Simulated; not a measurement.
# doublet HNO− at 6 levels

We compute a comparison of 6 runs (U-r2SCAN0/STO-3G, U-wB97M-V/STO-3G, U-wB97X/STO-3G, UHSE06/STO-3G, UCCSDT(Q)/STO-3G, UCCSD/STO-3G) of doublet HNO−. 

Program for the calculation: unnamed code.

52 further runs of the same task are left out: 1 that didn't finish, 51 set aside as unsound or not needed.

## 1. Starting point

HNO− has 3 atoms, charge -1, and is taken as a doublet. As SMILES of the parent species, `N=O`. The shape is that of a GFN2-xTB optimisation. That shape belongs to the parent species and isn't relaxed for this state.

Bond lengths: N1–O2 1.201 Å, N1–H3 1.062 Å. Angles: O2–N1–H3 112.4°.

## 2. The energy at U-r2SCAN0/STO-3G (run 1)

molecule.yaml reads:

```yaml
crystal:
  periodic: [false, false, false]
  atoms:
    - {symbol: "N", position_ang: [-0.275940, 0.297220, -0.114780]}
    - {symbol: O, position_ang: [0.768580, 0.418030, 0.466150]}
    - {symbol: H, position_ang: [-0.492640, -0.715240, -0.351380]}
basis:
  gaussian:
    orbitals: STO-3G
total_charge: -1
magnetization:
  spin_polarized: true
  initial_magnetization: 1
hamiltonian:
  xc: {name: r2SCAN0}
accuracy: high
```

Started as:

```
$ dft run molecule.yaml --threads 1 --pin off --max-ram 2610MiB --events-out events.jsonl --progress --plain --runs-dir runs
```

The log of the run:

```text
Warning: RAYON_NUM_THREADS=1 ignored (pool sized by the plan → 1); use --threads N
Functional definition: r2SCAN0
  name "r2SCAN0"
  parameter a = 0.25
  parameter k0 = 0.174
  parameter k1 = 0.065
  parameter a1 = 4.9479
  exchange = (1 - a)*r2scan_x(k0 = k0, k1 = k1, a1 = a1) + a*exact_x
  correlation = r2scan_c
168 factors; integrals over basis functions are off by at most 2.2e-8 eV
mean field evaluation 1: about -3494.8621 eV, gradient 5.3e0 eV
mean field evaluation 2: about -3495.0208 eV, gradient 1.7e0 eV
mean field evaluation 4: about -3495.0415 eV, gradient 1.5e-1 eV
mean field evaluation 8: about -3495.0573 eV, gradient 8.5e-4 eV
mean field evaluation 16: about -3495.0573 eV, gradient 4.9e-8 eV
mean field -3495.05734129 eV, -128.4409882573 hartree, gradient 5.5e-9 eV, S^2 0.750915; 0 other end points of the search recorded, 0 dependent functions left out
reference -3495.05734160 eV, -128.4409882688 hartree; 9, 8 occupied and 2, 3 virtual orbitals, 168 factors
Total energy: -3495.05734160 eV, -128.4409882688 hartree
```

Run time: 1.8 s. Hardware: 1 thread of Arm Neoverse V2, shared host; peak memory 0.15 GiB.

## 3. The energy at U-wB97M-V/STO-3G (run 2)

job.yaml reads:

```yaml
crystal:
  periodic: [false, false, false]
  atoms:
    - {symbol: N, position_ang: [-0.275940, 0.297220, -0.114780]}
    - {symbol: O, position_ang: [0.768580, 0.418030, 0.466150]}
    - {symbol: H, position_ang: [-0.492640, -0.715240, -0.351380]}
basis:
  gaussian:
    orbitals: STO-3G
hamiltonian:
  xc: {name: wB97M-V}
total_charge: -1
magnetization:
  spin_polarized: true
  initial_magnetization: 1
accuracy: high
```

Started as:

```
$ dft run job.yaml --threads 1 --pin off --max-ram 2610MiB --events-out events.jsonl --progress --plain --runs-dir runs
```

The log of the run, shortened:

```text
Warning: RAYON_NUM_THREADS=1 ignored (pool sized by the plan → 1); use --threads N
Functional definition: wB97M-V
  name "wB97M-V"
[...]
  gx(w, u) = 1 - cx + cx01*u + cx10*w
  gss(w, u) = css00 + css04*u^4 + css10*w + css20*w^2 + css43*w^4*u^3
  gos(w, u) = cos00 + cos10*w + (cos20 + cos21*u)*w^2 + (cos60 + cos61*u)*w^6
[...]
      + integral(e_c_pw_mod_opposite_spin*gos(b97_w_opposite, b97_u_opposite)) + vv10(b, c)
168 factors; integrals over basis functions are off by at most 2.2e-8 eV
94 factors; integrals over basis functions are off by at most 1.1e-9 eV
[...]
mean field -3496.29509292 eV, -128.4864747909 hartree, gradient 2.6e-8 eV, S^2 0.750502; 0 other end points of the search recorded, 0 dependent functions left out
reference -3496.29509424 eV, -128.4864748395 hartree; 9, 8 occupied and 2, 3 virtual orbitals, 168 factors
Total energy: -3496.29509424 eV, -128.4864748395 hartree
```

Wall time 7.5 s (1 thread of Arm Neoverse V2, shared host); peak memory 0.3 GiB.

Runs 3 to 4 aren't shown in full; the table further down has their settings and results.

## 4. A single-point energy at UCCSDT(Q)/STO-3G (run 5)

molecule.yaml reads:

```yaml
crystal:
  periodic: [false, false, false]
  atoms:
    - {symbol: "N", position_ang: [-0.275940, 0.297220, -0.114780]}
    - {symbol: O, position_ang: [0.768580, 0.418030, 0.466150]}
    - {symbol: H, position_ang: [-0.492640, -0.715240, -0.351380]}
basis:
  gaussian: {orbitals: STO-3G}
total_charge: -1
magnetization: {spin_polarized: true, initial_magnetization: 1}
correlation: {method: ccsdt_q, frozen_orbitals: {H: 0, "N": 1, O: 1}}
accuracy: high
scf: {omitted_lower_state_checks: [cluster_reference, increment]}
```

Started as:

```
$ dft run molecule.yaml --threads 1 --pin off --max-ram 2610MiB --events-out events.jsonl --progress --plain --runs-dir runs
```

The log of the run, shortened:

```text
Warning: RAYON_NUM_THREADS=1 ignored (pool sized by the plan → 1); use --threads N
Functional definition: HF
  name "HF"
[...]
168 factors; integrals over basis functions are off by at most 2.2e-8 eV
[...]
mean field -3479.18968875 eV, -127.8578627820 hartree, gradient 2.4e-8 eV, S^2 0.751962; 0 other end points of the search recorded, 0 dependent functions left out
2 core orbitals not correlated: weight in the atoms' cores, before any rotation towards them, 1.000 or more for the frozen orbitals, at most 0.000 for the correlated occupied ones
reference -3479.18968875 eV, -127.8578627820 hartree; 7, 6 occupied and 2, 3 virtual orbitals, 168 factors
second order -1.58818733 eV of doubles, -0.00000000 eV of singles
cycle   1  -1.92045712 eV  change   -3.3e-1 eV  update   4.9e-2
[...]
cycle  23  -2.13526972 eV  change   3.7e-10 eV  update  9.5e-10
perturbative correction -0.00127753 eV, -0.0000469482 hartree
Total energy: -3481.32623599 eV, -127.9363794450 hartree
Checks for a lower state left out: cluster_reference, increment
```

Wall time 0.38 s (1 thread of Arm Neoverse V2, shared host).

## 5. The energy at UCCSD/STO-3G (run 6)

run.yaml reads:

```yaml
crystal:
  periodic: [false, false, false]
  atoms:
    - {symbol: "N", position_ang: [-0.275940, 0.297220, -0.114780]}
    - {symbol: O, position_ang: [0.768580, 0.418030, 0.466150]}
    - {symbol: H, position_ang: [-0.492640, -0.715240, -0.351380]}
basis:
  gaussian: {orbitals: STO-3G}
total_charge: -1
magnetization: {spin_polarized: true, initial_magnetization: 1}
correlation: {method: ccsd, frozen_orbitals: {H: 0, "N": 1, O: 1}}
accuracy: high
scf: {omitted_lower_state_checks: [cluster_reference, increment]}
```

Started as:

```
$ dft run run.yaml --threads 1 --pin off --max-ram 2610MiB --events-out events.jsonl --progress --plain --runs-dir runs
```

The log of the run, shortened:

```text
Warning: RAYON_NUM_THREADS=1 ignored (pool sized by the plan → 1); use --threads N
Functional definition: HF
  name "HF"
[...]
168 factors; integrals over basis functions are off by at most 2.2e-8 eV
[...]
mean field -3479.18968875 eV, -127.8578627820 hartree, gradient 2.4e-8 eV, S^2 0.751962; 0 other end points of the search recorded, 0 dependent functions left out
2 core orbitals not correlated: weight in the atoms' cores, before any rotation towards them, 1.000 or more for the frozen orbitals, at most 0.000 for the correlated occupied ones
reference -3479.18968875 eV, -127.8578627820 hartree; 7, 6 occupied and 2, 3 virtual orbitals, 168 factors
second order -1.58818733 eV of doubles, -0.00000000 eV of singles
cycle   1  -1.92045710 eV  change   -3.3e-1 eV  update   4.8e-2
[...]
cycle  20  -2.09581064 eV  change   9.7e-10 eV  update   1.0e-9
Total energy: -3481.28549939 eV, -127.9348824024 hartree
Checks for a lower state left out: cluster_reference, increment
```

It took 0.1 s on 1 thread of Arm Neoverse V2, shared host.

## 6. All runs side by side

```tsv
run	level	frozen core orbitals	energy (Eh)	⟨S²⟩	wall time
1	U-r2SCAN0/STO-3G	–	-128.440988	0.751	1.8 s
2	U-wB97M-V/STO-3G	–	-128.486475	0.751	7.5 s
3	U-wB97X/STO-3G	–	-128.476949	0.751	3.6 s
4	UHSE06/STO-3G	–	-128.366769	0.751	0.93 s
5	UCCSDT(Q)/STO-3G	2	-127.936379	0.752	0.38 s
6	UCCSD/STO-3G	2	-127.934882	0.752	0.1 s
```

## 7. Outcome

| quantity | value |
| --- | --- |
| run 6: total energy | -127.93488 Eh |
| run 6: correlation energy (2 core orbitals frozen) | -77.0 mEh |
| run 6: ⟨S²⟩ of the reference determinant | 0.752 |
| run 6: T1 diagnostic | 0.012 |

**Reading.** Totals of different functionals can't be ranked against each other. In runs 1, 2, 3, 4, 5, 6 the basis is minimal, so the values are rough. All runs together took 14 s, the longest 7.5 s.
